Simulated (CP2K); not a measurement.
**IPEA1-xTB run of C2H4O+ (SMILES CC=[O+])**

What is the vertical ionisation energy of C2H4O+ at IPEA1-xTB? Input form: an ASE script.

The calculation is run with CP2K 2026.2.

5 further runs of the same task are left out: 2 that didn't finish, 3 set aside as unsound or not needed.

## Step 1: The molecule

C2H4O+: 7 atoms, total charge +1, spin state doublet. SMILES: `CC=[O+]`. The coordinates come from a GFN2-xTB relaxation.

Bond lengths: C1–C2 1.476 Å, C2–O3 1.166 Å, C1–H4 1.100 Å, C1–H5 1.100 Å, C1–H6 1.091 Å, C2–H7 1.147 Å. Angles: C1–C2–O3 136.5°, C1–C2–H7 105.2°, O3–C2–H7 118.3°, C2–C1–H4 106.8°, C2–C1–H5 107.0°, C2–C1–H6 116.0°, H4–C1–H5 109.3°, H4–C1–H6 108.6°, H5–C1–H6 108.9°.

## Step 2: Energy and forces at IPEA1-xTB

molecule.xyz reads:

```xyz
7

C     -0.500060     0.331700    -0.214080
C      0.658440    -0.467950     0.228750
O      1.270460    -1.370400    -0.184280
H     -1.353240    -0.358300    -0.288720
H     -0.259290     0.721750    -1.213740
H     -0.780750     1.164160     0.432190
H      0.964440    -0.020960     1.239880
```

calc.py reads:

```python
import numpy as np
from ase.io import read
from ase.calculators.cp2k import CP2K

atoms = read("molecule.xyz")
atoms.set_cell([18.6, 18.5, 18.5])
atoms.center()
template = """
&FORCE_EVAL
  METHOD QUICKSTEP
  &DFT
    CHARGE 1
    MULTIPLICITY 2
    UKS T
    &QS
      METHOD XTB
      EPS_DEFAULT 1.0E-10
      &XTB
        GFN_TYPE TBLITE
        &TBLITE
          METHOD IPEA1
        &END TBLITE
        CHECK_ATOMIC_CHARGES F
      &END XTB
    &END QS
    &POISSON
      PERIODIC NONE
      POISSON_SOLVER ANALYTIC
    &END POISSON
    &SCF
      SCF_GUESS ATOMIC
      EPS_SCF 1.0E-06
      MAX_SCF 150
      ADDED_MOS 2
      &DIAGONALIZATION
        ALGORITHM STANDARD
      &END DIAGONALIZATION
      &MIXING
        METHOD DIRECT_P_MIXING
        ALPHA 0.4
      &END MIXING
      &SMEAR ON
        METHOD FERMI_DIRAC
        ELECTRONIC_TEMPERATURE [K] 300
      &END SMEAR
    &END SCF
    &PRINT
      &MOMENTS
        PERIODIC F
        REFERENCE COM
        MAX_MOMENT 1
      &END MOMENTS
      &MO ON
        ENERGIES T
        OCCUPATION_NUMBERS T
        NDIGITS 6
        &EACH
          QS_SCF 0
        &END EACH
        ADD_LAST NUMERIC
      &END MO
      &HIRSHFELD OFF
      &END HIRSHFELD
    &END PRINT
  &END DFT
  &SUBSYS
  &END SUBSYS
&END FORCE_EVAL
"""
calc = CP2K(command="cp2k.psmp -s", label="mol", inp=template, basis_set=None, basis_set_file=None, potential_file=None, pseudo_potential=None, xc=None, cutoff=None, max_scf=None, charge=None, uks=False,
            force_eval_method=None, print_level="LOW", poisson_solver=None, stress_tensor=False)
atoms.calc = calc
print("E / eV:", round(atoms.get_potential_energy(), 6))
forces = atoms.get_forces()
print(np.array2string(forces, precision=5, suppress_small=True))
print("largest force / (eV/A): %.4f" % np.linalg.norm(forces, axis=1).max())
```

Run with:

```
$ OMP_NUM_THREADS=1 python calc.py
```

Log:

```text
E / eV: -305.260686
[[-0.69476  0.24047 -0.56374]
 [ 0.64478 -0.29837  0.45104]
 [-0.49212  0.60602  0.16642]
 [ 0.24555 -0.0206   0.09885]
 [ 0.13386 -0.121    0.18625]
 [ 0.26298 -0.19409  0.07942]
 [-0.10028 -0.21244 -0.41825]]
largest force / (eV/A): 0.9265
```

mol.out:

```text
CP2K| version string:                                       CP2K version 2026.2
 CP2K| Input file name                                                   mol.inp

[... 16 lines left out ...]
 *** WARNING in qs_kind_types.F:2330 :: Information provided in the input ***
[... 73 lines left out ...]
  Step     Update method      Time    Convergence         Total energy    Change
[... 29 lines left out ...]
  Repulsive potential energy:                                   0.17476493820528
[... 2 lines left out ...]
  Non-self consistent dispersion energy:                       -0.00128318122651
[... 4 lines left out ...]
  Total energy:                                               -11.21812427934671
[... 3 lines left out ...]
 TB_DIPOLE| Ref. Point [Bohr]      18.54444190      16.72923684      17.34368345
[... 2 lines left out ...]
 TB_DIPOLE| Derivative [a.u.]       0.00000000       0.00000000       0.00000000
[... 49 lines left out ...]
 -------------------------------------------------------------------------------
```

Run time: 1.8 s. Hardware: 1 thread of Intel Xeon Platinum 8488C (Sapphire Rapids), shared host; peak memory 0.19 GiB.

## Step 3: Singlet [C2H4O]2+ at the same level

molecule.xyz is that of step 2.

calc.py reads:

```python
import numpy as np
from ase.io import read
from ase.calculators.cp2k import CP2K

atoms = read("molecule.xyz")
atoms.set_cell([18.6, 18.5, 18.5])
atoms.center()
inp = """
&FORCE_EVAL
  METHOD QS
  &DFT
    CHARGE 2
    &QS
      METHOD XTB
      EPS_DEFAULT 1.0E-10
      &XTB
        GFN_TYPE TBLITE
        &TBLITE
          METHOD IPEA1
        &END TBLITE
        CHECK_ATOMIC_CHARGES F
      &END XTB
    &END QS
    # cluster boundary conditions
    &POISSON
      PERIODIC NONE
      POISSON_SOLVER ANALYTIC
    &END POISSON
    # self-consistent field
    &SCF
      SCF_GUESS ATOMIC
      EPS_SCF 1.0E-06
      MAX_SCF 150
      ADDED_MOS 8
      &DIAGONALIZATION
        ALGORITHM STANDARD
      &END DIAGONALIZATION
      &MIXING
        METHOD DIRECT_P_MIXING
        ALPHA 0.4
      &END MIXING
      &SMEAR ON
        METHOD FERMI_DIRAC
        ELECTRONIC_TEMPERATURE [K] 300
      &END SMEAR
    &END SCF
    # extra output
    &PRINT
      &MOMENTS
        PERIODIC F
        REFERENCE COM
        MAX_MOMENT 1
      &END MOMENTS
      &MO ON
        ENERGIES T
        OCCUPATION_NUMBERS T
        NDIGITS 6
        &EACH
          QS_SCF 0
        &END EACH
        ADD_LAST NUMERIC
      &END MO
      &HIRSHFELD OFF
      &END HIRSHFELD
    &END PRINT
  &END DFT
  &SUBSYS
  &END SUBSYS
&END FORCE_EVAL
"""
calc = CP2K(command="cp2k.psmp -s", label="run", inp=inp, basis_set=None, basis_set_file=None, potential_file=None, pseudo_potential=None, xc=None, cutoff=None, max_scf=None, charge=None, uks=False,
            force_eval_method=None, print_level="LOW", poisson_solver=None, stress_tensor=False)
atoms.calc = calc
e = atoms.get_potential_energy()
f = atoms.get_forces()
print(f"energy = {e:.6f} eV")
print("forces (eV/angstrom):")
for s, v in zip(atoms.get_chemical_symbols(), f):
    print(f"{s:2s} {v[0]:10.5f} {v[1]:10.5f} {v[2]:10.5f}")
```

Run with:

```
$ OMP_NUM_THREADS=1 python calc.py
```

Log:

```text
energy = -283.602296 eV
forces (eV/angstrom):
C    -0.19982    0.80309    0.98112
C     1.64040   -4.28874   -3.60303
O    -1.47307    3.07552    2.21932
H     0.04753   -0.49705    0.60382
H     0.80083    0.21347    0.00173
H    -0.28755    0.31291    0.01079
H    -0.52832    0.38079   -0.21375
```

run.out:

```text
CP2K| version string:                                       CP2K version 2026.2
 CP2K| Input file name                                                   run.inp

[... 16 lines left out ...]
 *** WARNING in qs_kind_types.F:2330 :: Information provided in the input ***
[... 65 lines left out ...]
  Step     Update method      Time    Convergence         Total energy    Change
[... 27 lines left out ...]
  Repulsive potential energy:                                   0.17476493820528
[... 2 lines left out ...]
  Non-self consistent dispersion energy:                       -0.00128318122651
[... 4 lines left out ...]
  Total energy:                                               -10.42219304949663
[... 3 lines left out ...]
 TB_DIPOLE| Ref. Point [Bohr]      18.54444190      16.72923684      17.34368345
[... 2 lines left out ...]
 TB_DIPOLE| Derivative [a.u.]       0.00000000       0.00000000       0.00000000
[... 38 lines left out ...]
 -------------------------------------------------------------------------------
```

Run time: 1.7 s. Hardware: 1 thread of Intel Xeon Platinum 8488C (Sapphire Rapids), shared host; peak memory 0.19 GiB.

## Step 4: Summary of results

At IPEA1-xTB:

```
                                            quantity         value
                        doublet C2H4O+: total energy  -11.21812 Eh
  doublet C2H4O+: HOMO energy (highest over α and β)     -18.54 eV
   doublet C2H4O+: LUMO energy (lowest over α and β)     -18.01 eV
                     singlet [C2H4O]2+: total energy  -10.42219 Eh
                      singlet [C2H4O]2+: HOMO energy     -26.31 eV
                      singlet [C2H4O]2+: LUMO energy     -24.75 eV
                    singlet [C2H4O]2+: HOMO–LUMO gap       1.55 eV
vertical ionisation energy (to the singlet dication)     21.658 eV
```

In words: The vertical ionisation energy comes to 21.66 eV (499 kcal/mol). Only the singlet of the ionised species was computed; a triplet could lie lower. No empirical shift is applied, and without it xTB methods put this difference several eV too high.
